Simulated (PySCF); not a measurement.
**H2O: NMR shifts at several levels of theory**

How much do the NMR shifts of H2O (`O`) depend on the level of theory, and what does each level cost?

The runs use PySCF 2.14.0, with density-fitted response routines of our own; the level of theory stands in each step. All values are computed, except where a source is named. Atoms count from 0, in the outputs and in this text.

## (1) The starting structure

3 atoms, charge 0, multiplicity 1; geometry from: GFN2-xTB.

Bonds of the start (Å): O0–H1 0.96, O0–H2 0.96.

## (2) NMR shieldings: mPW1PW91/cc-pVDZ

What the job is given:

```
{"job": {"kind": "nmr", "xc": "mPW1PW91", "basis": "cc-pVDZ", "pop": false}, "charge": 0, "multiplicity": 1}
O      0.004291     0.378521    -0.002555
H     -0.768585    -0.189524    -0.011120
H      0.775774    -0.191535     0.001121
```

Level: GIAO mPW1PW91/cc-pVDZ NMR shielding, non-relativistic, gas phase.

Started as:

```bash
> OMP_NUM_THREADS=1 python probes_run.py task.json out
```

This one command runs all jobs of the session in turn.

The program printed:

```text
coarse grid: 2328 points
cycle   1  E = -76.3199336496  dE =  1.167e-02  |g| = 6.711e-01  |ddm| = 2.866e+00
cycle   2  E = -76.2723536752  dE =  4.758e-02  |g| = 8.462e-01  |ddm| = 1.767e+00
cycle   3  E = -76.4019568325  dE = -1.296e-01  |g| = 2.174e-02  |ddm| = 9.809e-01
cycle   4  E = -76.4020406183  dE = -8.379e-05  |g| = 2.841e-03  |ddm| = 2.584e-02
cycle   5  E = -76.4020419639  dE = -1.346e-06  |g| = 3.961e-04  |ddm| = 3.497e-03
final grid: 21952 points
cycle   6  E = -76.4010517819  dE = -7.659e-06  |g| = 4.682e-04  |ddm| = 1.505e-02
cycle   7  E = -76.4010518253  dE = -4.333e-08  |g| = 1.627e-04  |ddm| = 1.010e-03
cycle   8  E = -76.4010518266  dE = -1.384e-09  |g| = 1.455e-04  |ddm| = 3.692e-04
cycle   9  E = -76.4010518303  dE = -3.696e-09  |g| = 3.425e-06  |ddm| = 1.753e-04
cycle  10  E = -76.4010518303  dE = -3.453e-12  |g| = 5.993e-07  |ddm| = 6.382e-06
converged SCF energy = -76.4010518303

GIAO shielding tensors (ppm)
atom      isotropic    diamagn.    paramagn.     s11        s22        s33       span
  0 O      344.032     380.161     -36.129    323.232    346.800    362.065     38.833
  1 H       31.615      31.652      -0.036     24.724     26.246     43.876     19.152
  2 H       31.614      31.647      -0.032     24.723     26.246     43.874     19.151
```

Run time: 0.2 s. Hardware: 1 thread, shared host.

The references, computed at this level on geometries of the same kind, shield at (ppm): ¹H TMS 31.79, ¹⁷O H2O 344.0. Their shielding less the atom's gives the shift. The references are single molecules in the gas phase, so shifts against H2O, NH3, PH3, H3PO4 or CFCl3 are not on the usual liquid scales and can be off by tens of ppm. This molecule is itself the reference for ¹⁷O, where its shift is zero by definition. Atoms listed in one row are averaged.

| atoms | environment | σ (ppm) | δ (ppm) |
| --- | --- | --- | --- |
| H1, H2 | hydrogen on an oxygen | 31.62 | 0.18 |
| O0 | oxygen bonded to 2 H | 344.0 | 0.0 |

## (3) NMR shieldings: WP04/cc-pVDZ

What the job is given:

```
{"job": {"kind": "nmr", "xc": "WP04", "basis": "cc-pVDZ", "pop": false}, "charge": 0, "multiplicity": 1}
O      0.004291     0.378521    -0.002555
H     -0.768585    -0.189524    -0.011120
H      0.775774    -0.191535     0.001121
```

Method: GIAO WP04/cc-pVDZ NMR shielding, non-relativistic, gas phase.

The program printed:

```text
coarse grid: 2328 points
cycle   1  E = -77.8037921061  dE =  7.470e-02  |g| = 9.196e-01  |ddm| = 3.263e+00
cycle   2  E = -77.6355886668  dE =  1.682e-01  |g| = 1.307e+00  |ddm| = 2.686e+00
cycle   3  E = -77.9572355488  dE = -3.216e-01  |g| = 2.759e-02  |ddm| = 1.564e+00
cycle   4  E = -77.9573941070  dE = -1.586e-04  |g| = 4.886e-03  |ddm| = 3.214e-02
cycle   5  E = -77.9573978018  dE = -3.695e-06  |g| = 7.702e-04  |ddm| = 6.033e-03
final grid: 21952 points
cycle   6  E = -77.9558024113  dE = -1.466e-05  |g| = 1.873e-03  |ddm| = 2.142e-02
cycle   7  E = -77.9558018487  dE =  5.626e-07  |g| = 2.644e-03  |ddm| = 5.429e-03
cycle   8  E = -77.9558030863  dE = -1.238e-06  |g| = 5.588e-05  |ddm| = 3.271e-03
cycle   9  E = -77.9558030868  dE = -4.875e-10  |g| = 1.316e-05  |ddm| = 7.473e-05
converged SCF energy = -77.9558030868

GIAO shielding tensors (ppm)
atom      isotropic    diamagn.    paramagn.     s11        s22        s33       span
  0 O      330.642     382.182     -51.540    307.362    328.104    356.459     49.097
  1 H       31.562      31.600      -0.039     24.854     26.645     43.185     18.332
  2 H       31.561      31.595      -0.034     24.853     26.645     43.184     18.330
```

It took 0.2 s on 1 thread, shared host.

Key values: δ O0 0.0, H1 0.44 ppm (means over like atoms).

## (4) Shielding tensors: B97-2/cc-pVDZ

What the job is given:

```
{"job": {"kind": "nmr", "xc": "B97-2", "basis": "cc-pVDZ", "pop": false}, "charge": 0, "multiplicity": 1}
O      0.004291     0.378521    -0.002555
H     -0.768585    -0.189524    -0.011120
H      0.775774    -0.191535     0.001121
```

Level: GIAO B97-2/cc-pVDZ NMR shielding, non-relativistic, gas phase.

The program printed:

```text
coarse grid: 2328 points
cycle   1  E = -76.3094759920  dE =  1.813e-02  |g| = 6.829e-01  |ddm| = 2.904e+00
cycle   2  E = -76.2532871163  dE =  5.619e-02  |g| = 8.789e-01  |ddm| = 1.839e+00
cycle   3  E = -76.3949175998  dE = -1.416e-01  |g| = 2.097e-02  |ddm| = 1.028e+00
cycle   4  E = -76.3949961755  dE = -7.858e-05  |g| = 3.119e-03  |ddm| = 2.516e-02
cycle   5  E = -76.3949977539  dE = -1.578e-06  |g| = 4.034e-04  |ddm| = 3.743e-03
final grid: 21952 points
cycle   6  E = -76.3964508530  dE = -7.167e-06  |g| = 4.613e-04  |ddm| = 1.540e-02
cycle   7  E = -76.3964508797  dE = -2.672e-08  |g| = 3.427e-04  |ddm| = 1.165e-03
cycle   8  E = -76.3964508978  dE = -1.810e-08  |g| = 1.305e-04  |ddm| = 5.612e-04
cycle   9  E = -76.3964509008  dE = -3.008e-09  |g| = 1.776e-06  |ddm| = 1.605e-04
cycle  10  E = -76.3964509008  dE = -7.958e-13  |g| = 1.944e-07  |ddm| = 4.285e-06
converged SCF energy = -76.3964509008

GIAO shielding tensors (ppm)
atom      isotropic    diamagn.    paramagn.     s11        s22        s33       span
  0 O      342.060     380.020     -37.959    320.734    344.565    360.882     40.148
  1 H       31.707      31.735      -0.028     24.848     26.417     43.856     19.008
  2 H       31.706      31.730      -0.024     24.847     26.417     43.854     19.007
```

Wall time 0.2 s (1 thread, shared host).

Key values: δ O0 0.0, H1 0.15 ppm (means over like atoms).

## (5) Nuclear shieldings: BHandHLYP/cc-pVDZ

What the job is given:

```
{"job": {"kind": "nmr", "xc": "BHandHLYP", "basis": "cc-pVDZ", "pop": false}, "charge": 0, "multiplicity": 1}
O      0.004291     0.378521    -0.002555
H     -0.768585    -0.189524    -0.011120
H      0.775774    -0.191535     0.001121
```

With the program's defaults for keys left out, this is: GIAO BHandHLYP/cc-pVDZ NMR shielding, non-relativistic, gas phase.

The program printed:

```text
coarse grid: 2328 points
cycle   1  E = -76.3174619952  dE = -3.894e-02  |g| = 5.928e-01  |ddm| = 2.762e+00
cycle   2  E = -76.3231760054  dE = -5.714e-03  |g| = 5.794e-01  |ddm| = 1.393e+00
cycle   3  E = -76.3819249849  dE = -5.875e-02  |g| = 1.960e-02  |ddm| = 6.850e-01
cycle   4  E = -76.3819987046  dE = -7.372e-05  |g| = 3.105e-03  |ddm| = 1.938e-02
cycle   5  E = -76.3820013362  dE = -2.632e-06  |g| = 3.609e-04  |ddm| = 6.477e-03
final grid: 21952 points
cycle   6  E = -76.3810810289  dE = -4.119e-06  |g| = 1.404e-03  |ddm| = 8.953e-03
cycle   7  E = -76.3810811309  dE = -1.020e-07  |g| = 1.324e-03  |ddm| = 3.336e-03
cycle   8  E = -76.3810814347  dE = -3.038e-07  |g| = 7.293e-05  |ddm| = 1.646e-03
cycle   9  E = -76.3810814368  dE = -2.037e-09  |g| = 6.326e-06  |ddm| = 1.744e-04
cycle  10  E = -76.3810814368  dE = -1.783e-11  |g| = 1.393e-06  |ddm| = 1.458e-05
converged SCF energy = -76.3810814368

GIAO shielding tensors (ppm)
atom      isotropic    diamagn.    paramagn.     s11        s22        s33       span
  0 O      346.462     380.168     -33.707    326.734    348.444    364.207     37.474
  1 H       31.365      31.516      -0.151     24.376     25.792     43.927     19.551
  2 H       31.364      31.511      -0.147     24.375     25.792     43.925     19.550
```

Wall time 0.2 s (1 thread, shared host).

This run: δ O0 0.0, H1 0.57 ppm (means over like atoms).

## (6) NMR shieldings: CAM-B3LYP/cc-pVDZ

What the job is given:

```
{"job": {"kind": "nmr", "xc": "CAM-B3LYP", "basis": "cc-pVDZ", "pop": false}, "charge": 0, "multiplicity": 1}
O      0.004291     0.378521    -0.002555
H     -0.768585    -0.189524    -0.011120
H      0.775774    -0.191535     0.001121
```

With the program's defaults for keys left out, this is: GIAO CAM-B3LYP/cc-pVDZ NMR shielding, non-relativistic, gas phase.

The program printed:

```text
coarse grid: 2328 points
cycle   1  E = -76.3160099234  dE = -2.289e-02  |g| = 6.481e-01  |ddm| = 2.795e+00
cycle   2  E = -76.3068320191  dE =  9.178e-03  |g| = 7.030e-01  |ddm| = 1.575e+00
cycle   3  E = -76.3923450815  dE = -8.551e-02  |g| = 2.243e-02  |ddm| = 8.122e-01
cycle   4  E = -76.3924297838  dE = -8.470e-05  |g| = 3.290e-03  |ddm| = 1.908e-02
cycle   5  E = -76.3924323342  dE = -2.550e-06  |g| = 4.663e-04  |ddm| = 6.003e-03
final grid: 21952 points
cycle   6  E = -76.3915264758  dE = -6.878e-06  |g| = 1.965e-03  |ddm| = 1.279e-02
cycle   7  E = -76.3915264433  dE =  3.251e-08  |g| = 2.115e-03  |ddm| = 4.798e-03
cycle   8  E = -76.3915272047  dE = -7.614e-07  |g| = 5.924e-05  |ddm| = 2.547e-03
cycle   9  E = -76.3915272062  dE = -1.438e-09  |g| = 7.810e-06  |ddm| = 1.530e-04
cycle  10  E = -76.3915272062  dE = -2.080e-11  |g| = 1.529e-06  |ddm| = 1.466e-05
converged SCF energy = -76.3915272062

GIAO shielding tensors (ppm)
atom      isotropic    diamagn.    paramagn.     s11        s22        s33       span
  0 O      348.697     379.931     -31.233    329.081    352.749    364.262     35.182
  1 H       31.468      31.579      -0.110     24.551     26.017     43.837     19.286
  2 H       31.467      31.574      -0.106     24.550     26.016     43.835     19.285
```

Wall time 0.2 s (1 thread, shared host).

In short: δ O0 0.0, H1 0.32 ppm (means over like atoms).

## (7) NMR shieldings: wB97X-D/cc-pVDZ

What the job is given:

```
{"job": {"kind": "nmr", "xc": "wB97X-D", "basis": "cc-pVDZ", "pop": false}, "charge": 0, "multiplicity": 1}
O      0.004291     0.378521    -0.002555
H     -0.768585    -0.189524    -0.011120
H      0.775774    -0.191535     0.001121
```

Method: GIAO wB97X-D/cc-pVDZ NMR shielding, non-relativistic, gas phase.

The program printed:

```text
coarse grid: 2328 points
cycle   1  E = -76.3268898097  dE = -4.528e-02  |g| = 6.350e-01  |ddm| = 2.777e+00
cycle   2  E = -76.3329828328  dE = -6.093e-03  |g| = 6.270e-01  |ddm| = 1.532e+00
cycle   3  E = -76.4003757128  dE = -6.739e-02  |g| = 2.196e-02  |ddm| = 7.392e-01
cycle   4  E = -76.4004603684  dE = -8.466e-05  |g| = 3.532e-03  |ddm| = 2.004e-02
cycle   5  E = -76.4004638788  dE = -3.510e-06  |g| = 3.883e-04  |ddm| = 7.081e-03
final grid: 21952 points
cycle   6  E = -76.3991742010  dE = -8.941e-06  |g| = 4.324e-03  |ddm| = 1.776e-02
cycle   7  E = -76.3991742679  dE = -6.693e-08  |g| = 4.285e-03  |ddm| = 1.066e-02
cycle   8  E = -76.3991774008  dE = -3.133e-06  |g| = 8.551e-05  |ddm| = 5.229e-03
cycle   9  E = -76.3991774035  dE = -2.682e-09  |g| = 1.499e-05  |ddm| = 2.437e-04
cycle  10  E = -76.3991774036  dE = -7.157e-11  |g| = 3.160e-06  |ddm| = 3.284e-05
converged SCF energy = -76.3991774036

GIAO shielding tensors (ppm)
atom      isotropic    diamagn.    paramagn.     s11        s22        s33       span
  0 O      343.371     380.771     -37.399    322.087    344.790    363.237     41.150
  1 H       31.610      31.667      -0.057     24.731     26.242     43.857     19.126
  2 H       31.609      31.662      -0.053     24.730     26.242     43.855     19.125
```

It took 0.2 s on 1 thread, shared host.

In short: δ O0 0.0, H1 0.27 ppm (means over like atoms).

(Continued in part 2 of 2.)
